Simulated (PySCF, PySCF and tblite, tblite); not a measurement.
# C4H7NO: conformers and averaged spectra, part 2 of 4

PySCF and tblite. Atoms count from 0. Earlier steps stand in the parts before.

## Step 9: Shieldings, conformer 1: PBE0/pcSseg-1

What the job is given:

```
{"job": {"xc": "PBE0", "basis": "pcSseg-1", "kind": "nmr", "pop": true}, "charge": 0, "multiplicity": 1}
C      1.657259     0.501242     0.270639
O      1.088973    -0.780016     0.263360
C     -0.260118    -0.849639     0.583952
C     -1.207004    -0.476987    -0.568324
C     -1.311838     0.949500    -0.848031
N     -1.404772     2.085909    -1.048932
H      1.427141     1.043481     1.207993
H      2.746448     0.375409     0.197614
H      1.320627     1.124988    -0.576084
H     -0.464732    -1.899499     0.844252
H     -0.499226    -0.231958     1.473125
H     -2.220315    -0.844305    -0.334930
H     -0.876830    -0.997637    -1.482363
```

The log of the run:

```text
coarse grid: 10832 points
cycle   1  E = -286.0836902459  dE =  6.614e-01  |g| = 6.252e-01  |ddm| = 3.092e+00
cycle   2  E = -285.8859508986  dE =  1.977e-01  |g| = 1.165e+00  |ddm| = 1.432e+00
cycle   3  E = -286.1578149918  dE = -2.719e-01  |g| = 1.845e-01  |ddm| = 9.614e-01
cycle   4  E = -286.1639217413  dE = -6.107e-03  |g| = 7.748e-02  |ddm| = 1.606e-01
cycle   5  E = -286.1650669536  dE = -1.145e-03  |g| = 1.299e-02  |ddm| = 5.691e-02
cycle   6  E = -286.1651031181  dE = -3.616e-05  |g| = 3.279e-03  |ddm| = 1.151e-02
cycle   7  E = -286.1651053653  dE = -2.247e-06  |g| = 5.564e-04  |ddm| = 2.496e-03
final grid: 104640 points
cycle   8  E = -286.2105706289  dE = -2.554e-05  |g| = 1.043e-02  |ddm| = 2.347e-02
cycle   9  E = -286.2105548715  dE =  1.576e-05  |g| = 1.422e-02  |ddm| = 1.418e-02
cycle  10  E = -286.2105913604  dE = -3.649e-05  |g| = 1.293e-03  |ddm| = 8.539e-03
cycle  11  E = -286.2105917126  dE = -3.521e-07  |g| = 1.602e-04  |ddm| = 1.203e-03
cycle  12  E = -286.2105917154  dE = -2.868e-09  |g| = 1.135e-04  |ddm| = 1.683e-04
cycle  13  E = -286.2105917176  dE = -2.168e-09  |g| = 5.574e-05  |ddm| = 9.539e-05
cycle  14  E = -286.2105917182  dE = -6.585e-10  |g| = 6.088e-06  |ddm| = 4.124e-05
converged SCF energy = -286.2105917182

GIAO shielding tensors (ppm)
atom      isotropic    diamagn.    paramagn.     s11        s22        s33       span
  0 C      124.392     246.879    -122.487     90.026    104.090    179.061     89.036
  1 O      303.214     394.779     -91.566    247.528    312.831    349.282    101.754
  2 C      114.712     244.460    -129.748     87.471     98.258    158.408     70.937
  3 C      164.221     250.042     -85.821    154.800    160.651    177.210     22.410
  4 C       58.501     261.066    -202.565    -61.877    -54.101    291.480    353.357
  5 N      -42.996     339.256    -382.252   -210.309   -207.205    288.524    498.833
  6 H       28.246      30.297      -2.051     25.133     26.216     33.389      8.257
  7 H       27.570      28.679      -1.109     23.872     25.336     33.502      9.631
  8 H       27.103      31.531      -4.429     22.488     26.892     31.927      9.439
  9 H       27.527      29.072      -1.545     22.351     27.551     32.677     10.326
 10 H       27.918      30.485      -2.567     23.585     28.413     31.758      8.173
 11 H       29.274      27.511       1.763     24.499     28.062     35.259     10.759
 12 H       29.013      28.582       0.431     25.384     27.571     34.083      8.699
```

Run time: 12 s. Hardware: 1 thread of Arm Neoverse V2, shared host; peak memory 0.71 GiB.

In short: HOMO -7.80 eV, LUMO 0.46 eV; dipole 2.89 D.

## Step 10: Single-point energy, conformer 1: PBE0/def2-TZVP

The job, as its differences from that of step 9:

```diff
@@ -1,2 +1,2 @@
-{"job": {"xc": "PBE0", "basis": "pcSseg-1", "kind": "nmr", "pop": true}, "charge": 0, "multiplicity": 1}
+{"job": {"xc": "PBE0", "basis": "def2-TZVP", "kind": "sp"}, "charge": 0, "multiplicity": 1}
 C      1.657259     0.501242     0.270639
```

The log of the run:

```text
coarse grid: 10832 points
cycle   1  E = -286.2765977273  dE =  6.520e-01  |g| = 6.433e-01  |ddm| = 2.619e+00
cycle   2  E = -286.0646561078  dE =  2.119e-01  |g| = 1.209e+00  |ddm| = 1.875e+00
cycle   3  E = -286.3543185175  dE = -2.897e-01  |g| = 1.845e-01  |ddm| = 1.344e+00
cycle   4  E = -286.3600207749  dE = -5.702e-03  |g| = 8.956e-02  |ddm| = 1.736e-01
cycle   5  E = -286.3615517669  dE = -1.531e-03  |g| = 1.621e-02  |ddm| = 7.807e-02
cycle   6  E = -286.3616064848  dE = -5.472e-05  |g| = 3.487e-03  |ddm| = 1.529e-02
cycle   7  E = -286.3616089633  dE = -2.478e-06  |g| = 6.541e-04  |ddm| = 3.738e-03
final grid: 104640 points
cycle   8  E = -286.3504250791  dE = -6.027e-05  |g| = 1.007e-02  |ddm| = 7.225e-02
cycle   9  E = -286.3504110750  dE =  1.400e-05  |g| = 1.353e-02  |ddm| = 1.383e-02
cycle  10  E = -286.3504437937  dE = -3.272e-05  |g| = 1.465e-03  |ddm| = 8.059e-03
cycle  11  E = -286.3504442143  dE = -4.205e-07  |g| = 2.450e-04  |ddm| = 1.627e-03
cycle  12  E = -286.3504442269  dE = -1.265e-08  |g| = 7.080e-05  |ddm| = 2.948e-04
cycle  13  E = -286.3504442278  dE = -8.726e-10  |g| = 3.875e-05  |ddm| = 7.085e-05
cycle  14  E = -286.3504442281  dE = -2.940e-10  |g| = 1.080e-05  |ddm| = 3.091e-05
converged SCF energy = -286.3504442281
```

It took 12 s on 1 thread of Arm Neoverse V2, shared host; peak memory 0.9 GiB.

In short: HOMO -7.84 eV, LUMO 0.39 eV; dipole 3.03 D.

## Step 11: Shieldings, conformer 2: PBE0/pcSseg-1

What the job is given:

```
{"job": {"xc": "PBE0", "basis": "pcSseg-1", "kind": "nmr", "pop": false}, "charge": 0, "multiplicity": 1}
C     -1.960307    -0.186154     0.111865
O     -1.092530     0.682247    -0.555947
C      0.178914     0.788126    -0.000792
C      1.078084    -0.395441    -0.391212
C      2.421382    -0.269213     0.152372
N      3.479636    -0.138668     0.602478
H     -1.640394    -1.244928     0.054101
H     -2.065706     0.082693     1.181345
H     -2.944839    -0.103231    -0.368977
H      0.623816     1.718896    -0.383261
H      0.133860     0.870772     1.103001
H      1.134684    -0.459435    -1.489463
H      0.649015    -1.345177    -0.033238
```

The log of the run:

```text
coarse grid: 10832 points
cycle   1  E = -286.0852003921  dE =  6.660e-01  |g| = 6.220e-01  |ddm| = 3.110e+00
cycle   2  E = -285.8873338159  dE =  1.979e-01  |g| = 1.166e+00  |ddm| = 1.532e+00
cycle   3  E = -286.1586432609  dE = -2.713e-01  |g| = 1.818e-01  |ddm| = 1.037e+00
cycle   4  E = -286.1645438257  dE = -5.901e-03  |g| = 7.652e-02  |ddm| = 1.580e-01
cycle   5  E = -286.1656656370  dE = -1.122e-03  |g| = 1.338e-02  |ddm| = 5.914e-02
cycle   6  E = -286.1657048946  dE = -3.926e-05  |g| = 2.755e-03  |ddm| = 1.230e-02
cycle   7  E = -286.1657064290  dE = -1.534e-06  |g| = 6.714e-04  |ddm| = 2.172e-03
final grid: 104640 points
cycle   8  E = -286.2110405608  dE = -2.199e-05  |g| = 1.022e-02  |ddm| = 2.091e-02
cycle   9  E = -286.2110255186  dE =  1.504e-05  |g| = 1.392e-02  |ddm| = 1.476e-02
cycle  10  E = -286.2110606853  dE = -3.517e-05  |g| = 1.324e-03  |ddm| = 9.003e-03
cycle  11  E = -286.2110610453  dE = -3.600e-07  |g| = 2.152e-04  |ddm| = 1.269e-03
cycle  12  E = -286.2110610478  dE = -2.501e-09  |g| = 1.865e-04  |ddm| = 2.298e-04
cycle  13  E = -286.2110610549  dE = -7.174e-09  |g| = 3.982e-05  |ddm| = 1.329e-04
cycle  14  E = -286.2110610553  dE = -3.564e-10  |g| = 6.009e-06  |ddm| = 3.798e-05
converged SCF energy = -286.2110610553

GIAO shielding tensors (ppm)
atom      isotropic    diamagn.    paramagn.     s11        s22        s33       span
  0 C      127.052     245.429    -118.377     89.708    109.483    181.965     92.257
  1 O      313.590     394.147     -80.557    264.667    318.792    357.310     92.643
  2 C      114.796     244.729    -129.933     83.551     95.250    165.586     82.035
  3 C      169.106     249.998     -80.893    147.493    175.113    184.711     37.219
  4 C       62.857     259.335    -196.478    -52.621    -51.392    292.583    345.204
  5 N      -42.373     338.822    -381.195   -219.111   -212.474    304.466    523.577
  6 H       28.033      30.083      -2.049     23.826     26.654     33.620      9.794
  7 H       28.421      29.100      -0.678     24.996     26.008     34.260      9.264
  8 H       27.583      27.841      -0.258     23.745     25.237     33.768     10.023
  9 H       27.314      29.343      -2.029     22.573     27.800     31.568      8.995
 10 H       28.167      30.871      -2.704     24.008     28.924     31.568      7.560
 11 H       29.297      28.306       0.991     24.670     28.589     34.630      9.960
 12 H       28.738      29.909      -1.171     23.529     29.549     33.135      9.606
```

It took 10 s on 1 thread of Arm Neoverse V2, shared host; peak memory 0.72 GiB.

Key values: HOMO -8.03 eV, LUMO 0.60 eV; dipole 3.78 D.

## Step 12: Single-point energy, conformer 2: PBE0/def2-TZVP

The job, as its differences from that of step 11:

```diff
@@ -1,2 +1,2 @@
-{"job": {"xc": "PBE0", "basis": "pcSseg-1", "kind": "nmr", "pop": false}, "charge": 0, "multiplicity": 1}
+{"job": {"xc": "PBE0", "basis": "def2-TZVP", "kind": "sp"}, "charge": 0, "multiplicity": 1}
 C     -1.960307    -0.186154     0.111865
```

The log of the run:

```text
coarse grid: 10832 points
cycle   1  E = -286.2783395493  dE =  6.564e-01  |g| = 6.397e-01  |ddm| = 2.635e+00
cycle   2  E = -286.0666305250  dE =  2.117e-01  |g| = 1.208e+00  |ddm| = 2.206e+00
cycle   3  E = -286.3551379895  dE = -2.885e-01  |g| = 1.828e-01  |ddm| = 1.588e+00
cycle   4  E = -286.3607767883  dE = -5.639e-03  |g| = 8.724e-02  |ddm| = 1.781e-01
cycle   5  E = -286.3622248961  dE = -1.448e-03  |g| = 1.700e-02  |ddm| = 8.352e-02
cycle   6  E = -286.3622869747  dE = -6.208e-05  |g| = 2.787e-03  |ddm| = 1.765e-02
cycle   7  E = -286.3622884879  dE = -1.513e-06  |g| = 7.405e-04  |ddm| = 3.175e-03
final grid: 104640 points
cycle   8  E = -286.3513134074  dE = -5.415e-05  |g| = 9.939e-03  |ddm| = 6.573e-02
cycle   9  E = -286.3512998198  dE =  1.359e-05  |g| = 1.334e-02  |ddm| = 1.467e-02
cycle  10  E = -286.3513319164  dE = -3.210e-05  |g| = 1.510e-03  |ddm| = 9.025e-03
cycle  11  E = -286.3513323522  dE = -4.358e-07  |g| = 3.063e-04  |ddm| = 1.974e-03
cycle  12  E = -286.3513323586  dE = -6.482e-09  |g| = 2.501e-04  |ddm| = 3.463e-04
cycle  13  E = -286.3513323714  dE = -1.280e-08  |g| = 5.640e-05  |ddm| = 1.885e-04
cycle  14  E = -286.3513323721  dE = -6.974e-10  |g| = 7.887e-06  |ddm| = 6.384e-05
converged SCF energy = -286.3513323721
```

Run time: 11 s. Hardware: 1 thread of Arm Neoverse V2, shared host; peak memory 0.92 GiB.

In short: HOMO -8.07 eV, LUMO 0.52 eV; dipole 3.83 D.

## Step 13: Shieldings, conformer 3: PBE0/pcSseg-1

What the job is given:

```
{"job": {"xc": "PBE0", "basis": "pcSseg-1", "kind": "nmr", "pop": false}, "charge": 0, "multiplicity": 1}
C     -2.157426     0.414623    -0.231287
O     -1.066683    -0.283995     0.286782
C      0.087397    -0.158459    -0.478944
C      1.180746    -0.954584     0.220510
C      2.453366    -0.891816    -0.482131
N      3.456413    -0.825923    -1.055118
H     -3.008103     0.258935     0.446130
H     -1.956166     1.501741    -0.301380
H     -2.438477     0.053884    -1.240155
H     -0.063084    -0.544672    -1.507918
H      0.396501     0.902510    -0.576323
H      0.865912    -2.006193     0.311024
H      1.311897    -0.569265     1.244037
```

The log of the run:

```text
coarse grid: 10832 points
cycle   1  E = -286.0885151465  dE =  6.771e-01  |g| = 6.171e-01  |ddm| = 3.092e+00
cycle   2  E = -285.8987082295  dE =  1.898e-01  |g| = 1.148e+00  |ddm| = 1.449e+00
cycle   3  E = -286.1605606670  dE = -2.619e-01  |g| = 1.800e-01  |ddm| = 9.599e-01
cycle   4  E = -286.1662870063  dE = -5.726e-03  |g| = 7.604e-02  |ddm| = 1.586e-01
cycle   5  E = -286.1674095221  dE = -1.123e-03  |g| = 1.219e-02  |ddm| = 5.788e-02
cycle   6  E = -286.1674421354  dE = -3.261e-05  |g| = 2.459e-03  |ddm| = 1.067e-02
cycle   7  E = -286.1674433926  dE = -1.257e-06  |g| = 5.860e-04  |ddm| = 1.944e-03
final grid: 104640 points
cycle   8  E = -286.2131366459  dE = -2.083e-05  |g| = 1.064e-02  |ddm| = 2.122e-02
cycle   9  E = -286.2131210715  dE =  1.557e-05  |g| = 1.439e-02  |ddm| = 1.442e-02
cycle  10  E = -286.2131579599  dE = -3.689e-05  |g| = 1.322e-03  |ddm| = 8.927e-03
cycle  11  E = -286.2131583309  dE = -3.710e-07  |g| = 1.439e-04  |ddm| = 1.213e-03
cycle  12  E = -286.2131583314  dE = -4.931e-10  |g| = 1.398e-04  |ddm| = 1.701e-04
cycle  13  E = -286.2131583352  dE = -3.826e-09  |g| = 4.397e-05  |ddm| = 1.035e-04
cycle  14  E = -286.2131583356  dE = -4.207e-10  |g| = 5.386e-06  |ddm| = 3.585e-05
converged SCF energy = -286.2131583356

GIAO shielding tensors (ppm)
atom      isotropic    diamagn.    paramagn.     s11        s22        s33       span
  0 C      125.039     243.537    -118.498     94.613     97.665    182.838     88.226
  1 O      310.720     397.076     -86.356    284.620    315.804    331.736     47.116
  2 C      114.616     245.513    -130.897     84.535     93.599    165.714     81.179
  3 C      164.962     247.187     -82.224    146.177    166.162    182.548     36.371
  4 C       62.873     259.374    -196.501    -52.502    -51.692    292.811    345.313
  5 N      -41.494     338.520    -380.013   -218.670   -210.019    304.208    522.877
  6 H       27.521      27.831      -0.310     23.651     25.036     33.876     10.225
  7 H       28.096      29.016      -0.921     24.494     25.756     34.037      9.543
  8 H       28.080      28.418      -0.337     24.464     25.721     34.055      9.591
  9 H       28.018      30.837      -2.820     24.596     27.944     31.514      6.919
 10 H       28.048      31.503      -3.455     24.631     27.998     31.516      6.885
 11 H       28.957      27.684       1.273     24.439     28.546     33.886      9.447
 12 H       28.957      28.636       0.321     24.441     28.574     33.855      9.414
```

Run time: 10 s. Hardware: 1 thread of Arm Neoverse V2, shared host; peak memory 0.72 GiB.

This run: HOMO -7.99 eV, LUMO 0.69 eV; dipole 3.90 D.

## Step 14: Single-point energy, conformer 3: PBE0/def2-TZVP

The job, as its differences from that of step 13:

```diff
@@ -1,2 +1,2 @@
-{"job": {"xc": "PBE0", "basis": "pcSseg-1", "kind": "nmr", "pop": false}, "charge": 0, "multiplicity": 1}
+{"job": {"xc": "PBE0", "basis": "def2-TZVP", "kind": "sp"}, "charge": 0, "multiplicity": 1}
 C     -2.157426     0.414623    -0.231287
```

The log of the run:

```text
coarse grid: 10832 points
cycle   1  E = -286.2820314453  dE =  6.672e-01  |g| = 6.349e-01  |ddm| = 2.623e+00
cycle   2  E = -286.0776441140  dE =  2.044e-01  |g| = 1.192e+00  |ddm| = 2.248e+00
cycle   3  E = -286.3575598811  dE = -2.799e-01  |g| = 1.789e-01  |ddm| = 1.602e+00
cycle   4  E = -286.3628071346  dE = -5.247e-03  |g| = 8.838e-02  |ddm| = 1.858e-01
cycle   5  E = -286.3643147569  dE = -1.508e-03  |g| = 1.568e-02  |ddm| = 8.211e-02
cycle   6  E = -286.3643676708  dE = -5.291e-05  |g| = 2.532e-03  |ddm| = 1.554e-02
cycle   7  E = -286.3643689538  dE = -1.283e-06  |g| = 6.465e-04  |ddm| = 2.613e-03
final grid: 104640 points
cycle   8  E = -286.3535659997  dE = -5.182e-05  |g| = 1.055e-02  |ddm| = 6.303e-02
cycle   9  E = -286.3535506416  dE =  1.536e-05  |g| = 1.423e-02  |ddm| = 1.501e-02
cycle  10  E = -286.3535862144  dE = -3.557e-05  |g| = 1.563e-03  |ddm| = 1.059e-02
cycle  11  E = -286.3535866980  dE = -4.836e-07  |g| = 2.620e-04  |ddm| = 2.052e-03
cycle  12  E = -286.3535867004  dE = -2.482e-09  |g| = 2.406e-04  |ddm| = 2.954e-04
cycle  13  E = -286.3535867124  dE = -1.198e-08  |g| = 4.989e-05  |ddm| = 1.713e-04
cycle  14  E = -286.3535867130  dE = -5.426e-10  |g| = 7.215e-06  |ddm| = 5.606e-05
converged SCF energy = -286.3535867130
```

It took 11 s on 1 thread of Arm Neoverse V2, shared host; peak memory 0.92 GiB.

This run: HOMO -8.05 eV, LUMO 0.60 eV; dipole 3.94 D.

## Step 15: Shieldings, conformer 4: PBE0/pcSseg-1

What the job is given:

```
{"job": {"xc": "PBE0", "basis": "pcSseg-1", "kind": "nmr", "pop": false}, "charge": 0, "multiplicity": 1}
C     -2.036480     0.152979    -0.676018
O     -0.653713     0.019174    -0.794382
C      0.027568     0.156264     0.408485
C      1.520268     0.128603     0.121244
C      1.967367     1.258109    -0.686008
N      2.323942     2.164009    -1.310834
H     -2.472863     0.021671    -1.675472
H     -2.470599    -0.609103     0.001232
H     -2.322262     1.152758    -0.295147
H     -0.241494     1.103894     0.918552
H     -0.216196    -0.670167     1.108131
H      1.768250    -0.802802    -0.412324
H      2.084583     0.127288     1.067106
```

The log of the run:

```text
coarse grid: 10832 points
cycle   1  E = -286.0844101690  dE =  6.822e-01  |g| = 6.229e-01  |ddm| = 3.098e+00
cycle   2  E = -285.8948548770  dE =  1.896e-01  |g| = 1.148e+00  |ddm| = 1.424e+00
cycle   3  E = -286.1592996944  dE = -2.644e-01  |g| = 1.833e-01  |ddm| = 9.503e-01
cycle   4  E = -286.1652156874  dE = -5.916e-03  |g| = 7.888e-02  |ddm| = 1.626e-01
cycle   5  E = -286.1664167772  dE = -1.201e-03  |g| = 1.252e-02  |ddm| = 5.731e-02
cycle   6  E = -286.1664505734  dE = -3.380e-05  |g| = 2.666e-03  |ddm| = 1.111e-02
cycle   7  E = -286.1664520923  dE = -1.519e-06  |g| = 5.629e-04  |ddm| = 2.146e-03
final grid: 104640 points
cycle   8  E = -286.2122805612  dE = -2.171e-05  |g| = 1.030e-02  |ddm| = 2.058e-02
cycle   9  E = -286.2122669436  dE =  1.362e-05  |g| = 1.373e-02  |ddm| = 1.359e-02
cycle  10  E = -286.2123007908  dE = -3.385e-05  |g| = 1.343e-03  |ddm| = 8.059e-03
cycle  11  E = -286.2123011750  dE = -3.842e-07  |g| = 1.486e-04  |ddm| = 1.212e-03
cycle  12  E = -286.2123011744  dE =  6.431e-10  |g| = 1.609e-04  |ddm| = 1.846e-04
cycle  13  E = -286.2123011796  dE = -5.258e-09  |g| = 3.895e-05  |ddm| = 1.127e-04
cycle  14  E = -286.2123011800  dE = -3.405e-10  |g| = 5.003e-06  |ddm| = 3.405e-05
converged SCF energy = -286.2123011800

GIAO shielding tensors (ppm)
atom      isotropic    diamagn.    paramagn.     s11        s22        s33       span
  0 C      125.040     243.753    -118.713     93.999     98.498    182.625     88.626
  1 O      309.478     397.637     -88.160    282.692    312.192    333.549     50.857
  2 C      114.860     245.912    -131.052     88.486     96.737    159.356     70.871
  3 C      164.001     248.019     -84.017    151.700    163.648    176.656     24.956
  4 C       61.084     258.927    -197.842    -56.716    -51.177    291.147    347.863
  5 N      -39.748     339.075    -378.823   -217.337   -206.744    304.837    522.174
  6 H       27.464      28.171      -0.707     23.618     25.051     33.722     10.105
  7 H       28.188      28.884      -0.696     24.487     25.728     34.349      9.862
  8 H       28.078      28.957      -0.879     24.256     26.015     33.963      9.707
  9 H       28.109      31.139      -3.030     24.634     27.644     32.050      7.416
 10 H       28.090      31.051      -2.961     24.314     27.265     32.691      8.377
 11 H       28.865      28.305       0.560     24.919     27.519     34.157      9.237
 12 H       29.286      27.134       2.152     24.461     27.883     35.515     11.054
```

Wall time 10 s (1 thread of Arm Neoverse V2, shared host); peak memory 0.72 GiB.

Key values: HOMO -7.92 eV, LUMO 0.59 eV; dipole 4.77 D.

## Step 16: Single-point energy, conformer 4: PBE0/def2-TZVP

The job, as its differences from that of step 15:

```diff
@@ -1,2 +1,2 @@
-{"job": {"xc": "PBE0", "basis": "pcSseg-1", "kind": "nmr", "pop": false}, "charge": 0, "multiplicity": 1}
+{"job": {"xc": "PBE0", "basis": "def2-TZVP", "kind": "sp"}, "charge": 0, "multiplicity": 1}
 C     -2.036480     0.152979    -0.676018
```

The log of the run:

```text
coarse grid: 10832 points
cycle   1  E = -286.2776436234  dE =  6.728e-01  |g| = 6.415e-01  |ddm| = 2.608e+00
cycle   2  E = -286.0720609245  dE =  2.056e-01  |g| = 1.195e+00  |ddm| = 1.907e+00
cycle   3  E = -286.3563952783  dE = -2.843e-01  |g| = 1.805e-01  |ddm| = 1.383e+00
cycle   4  E = -286.3616275096  dE = -5.232e-03  |g| = 9.263e-02  |ddm| = 1.691e-01
cycle   5  E = -286.3632859829  dE = -1.658e-03  |g| = 1.575e-02  |ddm| = 8.032e-02
cycle   6  E = -286.3633379808  dE = -5.200e-05  |g| = 2.815e-03  |ddm| = 1.597e-02
cycle   7  E = -286.3633396394  dE = -1.659e-06  |g| = 6.151e-04  |ddm| = 3.028e-03
final grid: 104640 points
cycle   8  E = -286.3525828598  dE = -5.325e-05  |g| = 1.009e-02  |ddm| = 6.305e-02
cycle   9  E = -286.3525701306  dE =  1.273e-05  |g| = 1.332e-02  |ddm| = 1.326e-02
cycle  10  E = -286.3526016137  dE = -3.148e-05  |g| = 1.530e-03  |ddm| = 7.726e-03
cycle  11  E = -286.3526020815  dE = -4.678e-07  |g| = 2.202e-04  |ddm| = 1.607e-03
cycle  12  E = -286.3526020845  dE = -2.979e-09  |g| = 1.909e-04  |ddm| = 2.504e-04
cycle  13  E = -286.3526020918  dE = -7.324e-09  |g| = 5.137e-05  |ddm| = 1.402e-04
cycle  14  E = -286.3526020924  dE = -5.638e-10  |g| = 7.565e-06  |ddm| = 5.606e-05
converged SCF energy = -286.3526020924
```

It took 11 s on 1 thread of Arm Neoverse V2, shared host; peak memory 0.92 GiB.

Key values: HOMO -7.97 eV, LUMO 0.46 eV; dipole 4.72 D.

(Part 2 of 4 ends here.)
